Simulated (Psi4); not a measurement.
# B3LYP/aug-cc-pVDZ (sweep point 3) run of C2H4Cl2 (1,1-dichloroethane)

What is the vertical singlet–triplet gap of C2H4Cl2 (1,1-dichloroethane) at B3LYP/aug-cc-pVDZ (sweep point 3)? Input form: a Python script.

The results are computed with Psi4 1.11.

4 further runs of the same task are left out: 4 set aside as unsound or not needed.

## (1) The molecule

The species is C2H4Cl2 (8 atoms), meant as a singlet with charge 0. SMILES: `CC(Cl)Cl`. The coordinates come from a PBE0-D4/def2-TZVP relaxation.

Bond lengths: C1–C2 1.504 Å, C2–Cl3 1.777 Å, C2–Cl4 1.777 Å, C1–H5 1.090 Å, C1–H6 1.091 Å, C1–H7 1.091 Å, C2–H8 1.087 Å. Some angles: C1–C2–Cl3 110.8°, C1–C2–Cl4 110.8°, Cl3–C2–Cl4 110.4°, C1–C2–H8 112.5°, Cl3–C2–H8 106.0°, Cl4–C2–H8 106.0°, C2–C1–H5 110.4°, C2–C1–H6 109.6°, C2–C1–H7 109.6°, H5–C1–H6 109.0°.

## (2) A single-point energy at B3LYP/aug-cc-pVDZ (sweep point 3)

File run.py:

```python
import psi4

psi4.set_memory('1600 MB')
psi4.set_num_threads(1)
psi4.set_output_file('c2h4cl2.out', False)

geom = psi4.geometry("""
C      0.213020     0.798120    -0.002120
C     -0.185930    -0.645420     0.131760
Cl     1.107800    -1.715690    -0.450970
Cl    -1.697540    -0.967710    -0.745710
H      0.389570     1.047800    -1.048450
H     -0.583060     1.435840     0.385990
H      1.127130     0.979860     0.565730
H     -0.370980    -0.932790     1.163760
symmetry c1
""")

options = {'puream': True, 'scf_type': 'pk', 'dft_radial_points': 35, 'dft_spherical_points': 110}
psi4.set_options(options)

result, w = psi4.energy("b3lyp/aug-cc-pVDZ", return_wfn=True)
print('E =', round(result, 9))
```

On the command line:

```bash
$ python run.py
```

c2h4cl2.out, cut to the lines that bear on the results:

```text
[...]
  Running in c1 symmetry.
[...]
  Nuclear repulsion =  209.822857765772625
[...]
  Multiplicity = 1
[...]
  Nalpha       = 25
  Nbeta        = 25
[...]
    Number of basis functions: 136
[...]
   @RKS iter   1:  -998.74749678213516    7.63588e-02   5.73925e-03 ADIIS/DIIS
[...]
   @RKS iter   8:  -999.06848108164058   -9.91570e-08   4.96492e-07 DIIS
[...]
    Orbital Energies [Eh]
    ---------------------
    Doubly Occupied:
       1A   -101.553821     2A   -101.553821     3A    -10.312814
       4A    -10.209081     5A     -9.472550     6A     -9.472518
       7A     -7.234929     8A     -7.234926     9A     -7.225124
      10A     -7.225122    11A     -7.224891    12A     -7.224890
      13A     -0.919154    14A     -0.831071    15A     -0.757380
      16A     -0.624283    17A     -0.502650    18A     -0.479439
      19A     -0.450862    20A     -0.403754    21A     -0.402852
      22A     -0.335438    23A     -0.327742    24A     -0.310530
      25A     -0.308817
[...]
  @RKS Final Energy:  -999.06848108164058
   => Energetics <=
    Nuclear Repulsion Energy =            209.8228577657726248
    One-Electron Energy =               -1793.0676528380845411
    Two-Electron Energy =                 639.6808214531247359
    DFT Exchange-Correlation Energy =     -55.5045074624533754
    Empirical Dispersion Energy =           0.0000000000000000
    VV10 Nonlocal Energy =                  0.0000000000000000
    Total Energy =                       -999.0684810816405843
[...]
 Multipole Moments:
 ------------------------------------------------------------------------------------
     Multipole            Electronic (a.u.)      Nuclear  (a.u.)        Total (a.u.)
 ------------------------------------------------------------------------------------
 L = 1.  Multiply by 2.5417464519 to convert [e a0] to [Debye]
 Dipole X            :         -1.3367836            1.4538219            0.1170383
 Dipole Y            :         -5.9410946            6.5811276            0.6400329
 Dipole Z            :         -2.3536438            2.8639390            0.5102952
 Magnitude           :                                                    0.8268865
[...]
```

Standard output:

```text
E = -999.068481082
```

Run time: 21 s. Hardware: 1 thread of Intel Xeon at 2.70GHz, shared host; peak memory 1 GiB.

## (3) The triplet

File calc.py:

```python
import psi4

psi4.set_memory(1600000000)
psi4.set_num_threads(1)
psi4.core.set_output_file('run.log', False)

mol = psi4.geometry("""
0 3
C      0.213020     0.798120    -0.002120
C     -0.185930    -0.645420     0.131760
Cl     1.107800    -1.715690    -0.450970
Cl    -1.697540    -0.967710    -0.745710
H      0.389570     1.047800    -1.048450
H     -0.583060     1.435840     0.385990
H      1.127130     0.979860     0.565730
H     -0.370980    -0.932790     1.163760
units angstrom
symmetry c1
""")

psi4.set_options({
    'basis': 'aug-cc-pVDZ',
    'reference': 'uks',
    'puream': True,
    'scf_type': 'pk',
    'dft_radial_points': 35,
    'dft_spherical_points': 110,
    'maxiter': 100,
})

energy_value = psi4.energy('b3lyp', molecule=mol)
print(f'b3lyp energy: {energy_value:.10f} Eh')
```

On the command line:

```bash
$ python calc.py
```

run.log, cut to the lines that bear on the results:

```text
[...]
  Running in c1 symmetry.
[...]
  Nuclear repulsion =  209.822857765772625
[...]
  Multiplicity = 3
[...]
  Nalpha       = 26
  Nbeta        = 24
[...]
    Number of basis functions: 136
[...]
   @UKS iter   1:  -998.40935931203080    4.14496e-01   6.55545e-03 ADIIS/DIIS
[...]
   @UKS iter  12:  -998.83411135883250   -4.62874e-07   7.93126e-07 DIIS
[...]
   @S^2 Observed:                2.005417176E+00
[...]
    Orbital Energies [Eh]
    ---------------------
    Alpha Occupied:
       1A   -101.601186     2A   -101.601185     3A    -10.249768
       4A    -10.202541     5A     -9.515832     6A     -9.515799
       7A     -7.280024     8A     -7.280022     9A     -7.272964
      10A     -7.272963    11A     -7.266026    12A     -7.266024
      13A     -0.940608    14A     -0.870051    15A     -0.761766
      16A     -0.629841    17A     -0.507795    18A     -0.489175
      19A     -0.460642    20A     -0.410627    21A     -0.407932
      22A     -0.372161    23A     -0.368495    24A     -0.356175
      25A     -0.331037    26A     -0.086543
    Alpha Virtual:
[...]
  @UKS Final Energy:  -998.83411135883250
   => Energetics <=
    Nuclear Repulsion Energy =            209.8228577657726248
    One-Electron Energy =               -1791.9473697327744048
    Two-Electron Energy =                 638.7804732899662667
    DFT Exchange-Correlation Energy =     -55.4900726817969741
    Empirical Dispersion Energy =           0.0000000000000000
    VV10 Nonlocal Energy =                  0.0000000000000000
    Total Energy =                       -998.8341113588325015
[...]
 Multipole Moments:
 ------------------------------------------------------------------------------------
     Multipole            Electronic (a.u.)      Nuclear  (a.u.)        Total (a.u.)
 ------------------------------------------------------------------------------------
 L = 1.  Multiply by 2.5417464519 to convert [e a0] to [Debye]
 Dipole X            :         -1.3497698            1.4538219            0.1040521
 Dipole Y            :         -6.0336284            6.5811276            0.5474992
 Dipole Z            :         -2.4650632            2.8639390            0.3988759
 Magnitude           :                                                    0.6853350
[...]
```

Standard output:

```text
b3lyp energy: -998.8341113588 Eh
```

Wall time 26 s (1 thread of Intel Xeon at 2.70GHz, shared host); peak memory 1 GiB.

## (4) Summary of results

At B3LYP/aug-cc-pVDZ (sweep point 3):

```
                                        quantity          value
                           singlet: total energy  -999.06848 Eh
                          singlet: dipole moment         2.10 D
                            singlet: HOMO energy       -8.40 eV
                            singlet: LUMO energy       -0.48 eV
                          singlet: HOMO–LUMO gap        7.92 eV
                           triplet: total energy  -998.83411 Eh
                          triplet: dipole moment         1.74 D
     triplet: HOMO energy (highest over α and β)       -2.35 eV
                                   triplet: ⟨S²⟩          2.005
vertical energy of the triplet above the singlet       6.378 eV
```

At this shape the triplet lies 6.38 eV (615 kJ/mol) above the singlet.
